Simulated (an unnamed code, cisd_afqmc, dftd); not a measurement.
System: NO₂, charge 0, doublet. NO2 (SMILES O=N[O], doublet).
B3LYP-D3(BJ)/def2-TZVP minimum from the unnamed code:
```
N
O 1 1.1906
O 1 1.1906 2 134.41
```
Charge 0, spin multiplicity 2.

Quantity: enthalpy of formation at 298 K (by atomisation, with harmonic B3LYP-D3(BJ) thermal terms and the atoms' measured values of the G2/97 table; no spin-orbit terms), in kcal/mol. UHF or UKS for unpaired electrons; spin-orbit terms are left out. Correlated methods leave the cores frozen. Rows without X2C or -DK are non-relativistic. The Monte Carlo rows (phaseless AFQMC, CISD trial, step 0.005/hartree) carry one-sigma bars that omit the constraint's bias. Outlying blocks are dropped, and bars are widened where a walk drifts. Over all cases where full CI ran beside it in this data, AFQMC minus full CI had a median of +0.1 mEh and passed +0.4 mEh in a tenth of the cases. CBS(X,Y): correlation extrapolated as X^-3, Hartree-Fock from the larger set (Q,5: extrapolated as (X+1)exp(-9√X)). A bracket is a step between two methods taken in the basis named. Functionals run without relativity, which enters their misses. Double hybrids freeze cores in their MP2 part. 'core' is core correlation in cc-pwCVTZ, 'X2C' scalar relativity in cc-pVTZ-DK, both at CCSD(T).

Measured: 8.1 kcal/mol, 34.0 kJ/mol (Active Thermochemical Tables 1.112 (ions: stationary electron), as tabulated in the package chemicals); atomic spin-orbit terms, which the calculations lack, would raise the computed values.

```json
[
 {"level": "r2SCAN-D4/def2-TZVPD", "program": "unnamed code + dftd4", "enthalpy of formation at 298 K (kcal/mol)": "-3.2", "error against that value": "-11.3"},
 {"level": "CAM-B3LYP/def2-TZVPD", "program": "unnamed code", "enthalpy of formation at 298 K (kcal/mol)": "4.2", "error against that value": "-3.9"},
 {"level": "B2PLYP-D4/def2-TZVPD", "program": "unnamed code + dftd4", "enthalpy of formation at 298 K (kcal/mol)": "4.1", "error against that value": "-4.0"},
 {"level": "CCSD(T)/cc-pVTZ", "program": "unnamed code", "enthalpy of formation at 298 K (kcal/mol)": "23.6", "error against that value": "15.5"},
 {"level": "AFQMC/CISD/cc-pVDZ", "program": "cisd_afqmc", "enthalpy of formation at 298 K (kcal/mol)": "43.1 ± 0.3", "error against that value": "35.0"},
 {"level": "AFQMC/CISD/cc-pVTZ", "program": "cisd_afqmc", "enthalpy of formation at 298 K (kcal/mol)": "23.4 ± 0.3", "error against that value": "15.3"},
 {"level": "CCSD(T)/CBS(cc-pVQZ,cc-pV5Z) + [CCSDT(Q) - CCSD(T)]/cc-pVDZ + core + X2C", "program": "unnamed code", "enthalpy of formation at 298 K (kcal/mol)": "6.9", "error against that value": "-1.2"},
 {"level": "CCSD(T)/CBS(cc-pVQZ,cc-pV5Z) + [CCSDT(Q) - CCSD(T)]/cc-pVTZ + core + X2C", "program": "unnamed code", "enthalpy of formation at 298 K (kcal/mol)": "7.6", "error against that value": "-0.5"}
]
```
